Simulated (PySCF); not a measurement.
# BCl2 (SMILES Cl[B]Cl): levels of theory compared

Aim: a comparison of 4 runs (U-wB97X-V/STO-6G, UMP2/STO-6G, UCISD/STO-6G, UCCSD(T)/STO-6G) of BCl2. 

The calculation is run with PySCF 2.14.0.

14 further runs of the same task are left out: 2 that didn't finish, 12 set aside as unsound or not needed.

## (1) The molecule

BCl2 has 3 atoms, charge 0, and is taken as a doublet. SMILES: `Cl[B]Cl`. The B2–Cl3 distance was set to 2.579 Å, away from the relaxed value.

Bond lengths: Cl1–B2 1.720 Å. A long bond or contact: B2–Cl3 2.579 Å.

## (2) The energy at U-wB97X-V/STO-6G (run 1)

Contents of calc.py:

```python
from pyscf import gto, dft

system = gto.Mole()
system.atom = '''
Cl     0.186731    -4.358200    -0.387938
B     -1.391946    -1.570287    -0.930101
Cl     0.154013     2.855565     0.403834
'''
system.verbose = 3
system.basis = 'sto-6g'
system.spin = 1
system.unit = 'bohr'
system.max_memory = 1860
system.build()

mf = dft.UKS(system)
mf.xc = 'wb97x-v'
mf.grids.level = 5
mf.nlcgrids.level = 1
mf.conv_tol = 1e-10
mf.kernel()
if not mf.converged:
    mf = mf.newton().run(mf.mo_coeff, mf.mo_occ)

e_tot = mf.e_tot
print('Final energy', e_tot)
```

Launch:

```sh
OMP_NUM_THREADS=1 python calc.py
```

Standard output:

```text
WARN: HOMO -0.202784301742748 >= LUMO -0.202784301742755

converged SCF energy = -941.788897104811  <S^2> = 0.81055279  2S+1 = 2.0596629
Final energy -941.788897104811
```

Run time: 42 s. Hardware: 1 thread of AMD EPYC 7R43 (Zen 3), shared host; peak memory 0.21 GiB.

## (3) A single-point energy at UMP2/STO-6G (run 2)

Contents of calc.py:

```python
from pyscf import gto, scf, mp

molecule = gto.M(
    atom='''
Cl     0.186731    -4.358200    -0.387938
B     -1.391946    -1.570287    -0.930101
Cl     0.154013     2.855565     0.403834
''',
    max_memory=1860,
    basis='sto-6g',
    verbose=4,
    unit='bohr',
    spin=1,
)

myscf = scf.UHF(molecule)
myscf.conv_tol = 1e-10
myscf.kernel()
if not myscf.converged:
    myscf = myscf.newton().run(myscf.mo_coeff, myscf.mo_occ)

pt = mp.MP2(myscf, frozen=11).run()
etot = pt.e_tot
print('Final energy', etot)
```

Launch:

```sh
OMP_NUM_THREADS=1 python calc.py
```

Standard output:

```text
PySCF version 2.14.0

[... 103 lines left out ...]
converged SCF energy = -940.482563442642  <S^2> = 1.0194812  2S+1 = 2.2534251
[... 1 line left out ...]
******** <class 'pyscf.mp.ump2.UMP2'> ********
nocc = (np.int64(9), np.int64(8)), nmo = (12, 12)
frozen orbitals 11
E(UMP2) = -940.516770782403  E_corr = -0.0342073397612005
E(SCS-UMP2) = -940.517546545147  E_corr = -0.0349831025051144
E_corr(same-spin) = -0.00699889062499171
E_corr(oppo-spin) = -0.0272084491362088
Final energy -940.5167707824035
```

Run time: 1.3 s. Hardware: 1 thread of AMD EPYC 7R43 (Zen 3), shared host; peak memory 0.11 GiB.

Run 3 isn't shown in full; the table further down has it.

## (4) A single-point energy at UCCSD(T)/STO-6G (run 4)

Contents of calc.py:

```python
from pyscf import gto, scf, cc

molecule = gto.M(
    atom='Cl 0.098814 -2.306260 -0.205288; B -0.736586 -0.830960 -0.492188; Cl 0.081500 1.511100 0.213700',
    charge=0,
    verbose=3,
    spin=1,
    basis='sto-6g',
    max_memory=1860,
)

calc0 = scf.UHF(molecule)
calc0.conv_tol = 1e-10
calc0.kernel()
if not calc0.converged:
    calc0 = calc0.newton().run(calc0.mo_coeff, calc0.mo_occ)

mycc = cc.CCSD(calc0, frozen=11)
mycc.kernel()
e_t = mycc.ccsd_t()
etot = mycc.e_tot + e_t
print(f'total energy: {etot:.8f} hartree')
```

Launch:

```sh
OMP_NUM_THREADS=1 python calc.py
```

Standard output:

```text
converged SCF energy = -940.482563449847  <S^2> = 1.0194811  2S+1 = 2.253425
E(UCCSD) = -940.5428094455192  E_corr = -0.06024599567179142
UCCSD(T) correction = -0.00299413363829658
total energy: -940.54580358 hartree
```

It took 1.5 s on 1 thread of AMD EPYC 7R43 (Zen 3), shared host; peak memory 0.1 GiB.

## (5) The series

```csv
run,level,integration grid,nlc grid,energy (Eh),dipole moment (D) of the reference,HOMO energy (eV),LUMO energy (eV),wall time
1,U-wB97X-V/STO-6G,5,1,-941.788897,3.30,-8.37,-0.09,42 s
2,UMP2/STO-6G,–,–,-940.516771,1.87,-9.50,2.37,1.3 s
3,UCISD/STO-6G,–,–,-940.540433,1.87,-9.50,2.37,1.4 s
4,UCCSD(T)/STO-6G,–,–,-940.545804,1.87,-9.50,2.37,1.5 s
```

## (6) Results

| quantity | value |
| --- | --- |
| run 4: total energy | -940.54580 Eh |
| run 4: dipole moment (Hartree–Fock density) | 1.87 D |
| run 4: HOMO energy (Hartree–Fock orbitals) (highest over α and β) | -9.50 eV |
| run 4: LUMO energy (Hartree–Fock orbitals) (lowest over α and β) | 2.37 eV |
| run 4: correlation energy (11 core orbitals frozen) | -63.2 mEh |
| run 4: (T) correction | -2.99 mEh |
| run 4: ⟨S²⟩ of the reference determinant | 1.019 |
| run 4: T1 diagnostic | 0.039 |

In runs 1, 2, 3, 4 the basis is minimal, so the values are rough. Spin contamination of the reference: run 2 ⟨S²⟩ = 1.02, run 3 ⟨S²⟩ = 1.02, run 4 ⟨S²⟩ = 1.02. All runs together took 46 s, the longest 42 s.
